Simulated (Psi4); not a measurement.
# B3LYP/aug-pcseg-3 (density fitting, sweep point 4) run of SiH3SCl (SMILES S[SiH2]Cl)

Aim: the vertical singlet–triplet gap of SiH3SCl at B3LYP/aug-pcseg-3 (density fitting, sweep point 4), from 2 runs. The job is set up through a Python script.

The results are computed with Psi4 1.11.

## Step 1: The molecule

The species is SiH3SCl (6 atoms), meant as a singlet with charge 0. SMILES: `S[SiH2]Cl`. Geometry: relaxed at PBE0-D4/def2-TZVP. This is one conformer, not always the lowest.

Bond lengths: S1–Si2 2.120 Å, Si2–Cl3 2.054 Å, S1–H4 1.344 Å, Si2–H5 1.479 Å, Si2–H6 1.478 Å. Angles: S1–Si2–Cl3 112.9°, S1–Si2–H5 111.2°, S1–Si2–H6 105.5°, Cl3–Si2–H5 106.5°, Cl3–Si2–H6 108.5°, Si2–S1–H4 94.3°, H5–Si2–H6 112.3°.

## Step 2: The energy at B3LYP/aug-pcseg-3 (density fitting, sweep point 4)

Input file clh3ssi.py:

```python
import psi4

psi4.set_memory('1600 MB')
psi4.set_num_threads(1)
psi4.set_output_file('run.log', False)

geom = psi4.geometry("""
0 1
S     -1.236400    -1.164100    -0.152600
Si     0.414400     0.096000     0.275300
Cl    -0.126200     2.058900     0.544800
H     -1.433800    -0.657400    -1.382000
H      1.399700     0.078700    -0.827100
H      0.982200    -0.412100     1.541500
symmetry c1
""")

options = {'puream': True, 'scf_type': 'df', 'dft_radial_points': 99, 'dft_spherical_points': 590}
psi4.set_options(options)

e_tot, wfn = psi4.energy("b3lyp/aug-pcseg-3", return_wfn=True)
print('E =', round(e_tot, 9))
for k, v in sorted(psi4.core.scalar_variables().items()):
    print(f'{k:45s} {v:18.10f}')
```

The run is started by

```
python clh3ssi.py
```

run.log:

```text
[...]
  Running in c1 symmetry.
[...]
  Nuclear repulsion =  192.849817878496708
[...]
  Multiplicity = 1
[...]
  Nalpha       = 25
  Nbeta        = 25
[...]
    Number of basis functions: 414
[...]
   @DF-RKS iter   1: -1149.79845507797472   -1.40366e-01   1.17953e-03 DIIS/ADIIS
[...]
   @DF-RKS iter   7: -1149.89708550610612   -7.11982e-07   6.68453e-07 DIIS
[...]
    Orbital Energies [Eh]
    ---------------------
    Doubly Occupied:
       1A   -101.510391     2A    -88.852880     3A    -66.149167
       4A     -9.457182     5A     -7.947198     6A     -7.215585
       7A     -7.210965     8A     -7.210766     9A     -5.908945
      10A     -5.906113    11A     -5.902193    12A     -5.326528
      13A     -3.685588    14A     -3.684121    15A     -3.682378
      16A     -0.837701    17A     -0.751738    18A     -0.544675
      19A     -0.439401    20A     -0.403980    21A     -0.389631
      22A     -0.368949    23A     -0.328532    24A     -0.324343
      25A     -0.283223
[...]
  @DF-RKS Final Energy: -1149.89708550610612
   => Energetics <=
    Nuclear Repulsion Energy =            192.8498178784967081
    One-Electron Energy =               -1973.2445649756546118
    Two-Electron Energy =                 691.7976920737056616
    DFT Exchange-Correlation Energy =     -61.3000304826540443
    Empirical Dispersion Energy =           0.0000000000000000
    VV10 Nonlocal Energy =                  0.0000000000000000
    Total Energy =                      -1149.8970855061063503
[...]
 Multipole Moments:
 ------------------------------------------------------------------------------------
     Multipole            Electronic (a.u.)      Nuclear  (a.u.)        Total (a.u.)
 ------------------------------------------------------------------------------------
 L = 1.  Multiply by 2.5417464519 to convert [e a0] to [Debye]
 Dipole X            :         -1.4062808            1.6042544            0.1979736
 Dipole Y            :          3.3320157           -3.5664884           -0.2344726
 Dipole Z            :          1.2553452           -1.5436768           -0.2883316
 Magnitude           :                                                    0.4210773
[...]
```

On the terminal:

```text
E = -1149.897085506
CURRENT ENERGY                                  -1149.8970855061
CURRENT REFERENCE ENERGY                        -1149.8970855061
DD SOLVATION ENERGY                                 0.0000000000
DFT FUNCTIONAL TOTAL ENERGY                     -1149.8970855061
DFT TOTAL ENERGY                                -1149.8970855061
DFT VV10 ENERGY                                     0.0000000000
DFT XC ENERGY                                     -61.3000304827
GRID ELECTRONS ALPHA                               24.9999999117
GRID ELECTRONS BETA                                24.9999999117
GRID ELECTRONS TOTAL                               49.9999998235
NUCLEAR REPULSION ENERGY                          192.8498178785
ONE-ELECTRON ENERGY                             -1973.2445649757
PCM POLARIZATION ENERGY                             0.0000000000
PE ENERGY                                           0.0000000000
SCF ITERATION ENERGY                            -1149.8970855061
SCF ITERATIONS                                      7.0000000000
SCF TOTAL ENERGY                                -1149.8970855061
TWO-ELECTRON ENERGY                               691.7976920737
XC GRID RADIAL POINTS                              99.0000000000
XC GRID SPHERICAL POINTS                          590.0000000000
XC GRID TOTAL POINTS                           339575.0000000000
```

It took 60 s on 1 thread of Intel Xeon Platinum 8488C (Sapphire Rapids), shared host; peak memory 1.4 GiB.

## Step 3: The triplet

Input file clh3ssi.py:

```python
import psi4

psi4.set_memory('1600 MB')
psi4.set_num_threads(1)
psi4.set_output_file('clh3ssi.out', False)

molecule = psi4.geometry("""
0 3
S     -1.236400    -1.164100    -0.152600
Si     0.414400     0.096000     0.275300
Cl    -0.126200     2.058900     0.544800
H     -1.433800    -0.657400    -1.382000
H      1.399700     0.078700    -0.827100
H      0.982200    -0.412100     1.541500
symmetry c1
""")

options = {'basis': 'aug-pcseg-3', 'reference': 'uks', 'puream': True, 'scf_type': 'df', 'dft_radial_points': 99, 'dft_spherical_points': 590, 'maxiter': 150}
psi4.set_options(options)

E = psi4.energy('b3lyp')
print(f'b3lyp energy: {E:.10f} Eh')
```

The run is started by

```
python clh3ssi.py
```

clh3ssi.out:

```text
[...]
  Running in c1 symmetry.
[...]
  Nuclear repulsion =  192.849817878496708
[...]
  Multiplicity = 3
[...]
  Nalpha       = 26
  Nbeta        = 24
[...]
    Number of basis functions: 414
[...]
   @DF-UKS iter   1: -1149.55227510811233    1.05814e-01   1.21558e-03 ADIIS/DIIS
[...]
   @DF-UKS iter  14: -1149.69309830409043   -8.10672e-07   3.11704e-07 DIIS
[...]
   @S^2 Observed:                2.005346984E+00
[...]
    Orbital Energies [Eh]
    ---------------------
    Alpha Occupied:
       1A   -101.530641     2A    -88.937167     3A    -66.160829
       4A     -9.476805     5A     -8.025797     6A     -7.235847
       7A     -7.230774     8A     -7.230034     9A     -5.994979
      10A     -5.982888    11A     -5.980664    12A     -5.340114
      13A     -3.699179    14A     -3.697378    15A     -3.695237
      16A     -0.858296    17A     -0.820333    18A     -0.568027
      19A     -0.478884    20A     -0.430688    21A     -0.415386
      22A     -0.401283    23A     -0.375353    24A     -0.351407
      25A     -0.341596    26A     -0.096694
    Alpha Virtual:
[...]
  @DF-UKS Final Energy: -1149.69309830409043
   => Energetics <=
    Nuclear Repulsion Energy =            192.8498178784967081
    One-Electron Energy =               -1971.4516544617545151
    Two-Electron Energy =                 690.1755413959189127
    DFT Exchange-Correlation Energy =     -61.2668031167515252
    Empirical Dispersion Energy =           0.0000000000000000
    VV10 Nonlocal Energy =                  0.0000000000000000
    Total Energy =                      -1149.6930983040904266
[...]
 Multipole Moments:
 ------------------------------------------------------------------------------------
     Multipole            Electronic (a.u.)      Nuclear  (a.u.)        Total (a.u.)
 ------------------------------------------------------------------------------------
 L = 1.  Multiply by 2.5417464519 to convert [e a0] to [Debye]
 Dipole X            :         -1.3402895            1.6042544            0.2639648
 Dipole Y            :          3.3227003           -3.5664884           -0.2437881
 Dipole Z            :          1.8552242           -1.5436768            0.3115474
 Magnitude           :                                                    0.4755753
[...]
```

On the terminal:

```text
b3lyp energy: -1149.6930983041 Eh
```

Wall time 3 min (1 thread of Intel Xeon Platinum 8488C (Sapphire Rapids), shared host); peak memory 1.4 GiB.

## Step 4: Outcome

Level: B3LYP/aug-pcseg-3 (density fitting, sweep point 4).

```
                                        quantity           value
                           singlet: total energy  -1149.89709 Eh
                          singlet: dipole moment          1.07 D
                            singlet: HOMO energy        -7.71 eV
                            singlet: LUMO energy        -0.76 eV
                          singlet: HOMO–LUMO gap         6.95 eV
                           triplet: total energy  -1149.69310 Eh
                          triplet: dipole moment          1.21 D
     triplet: HOMO energy (highest over α and β)        -2.63 eV
                                   triplet: ⟨S²⟩           2.005
vertical energy of the triplet above the singlet        5.551 eV
```

**Reading.** At this shape the triplet lies 5.55 eV (128 kcal/mol) above the singlet.
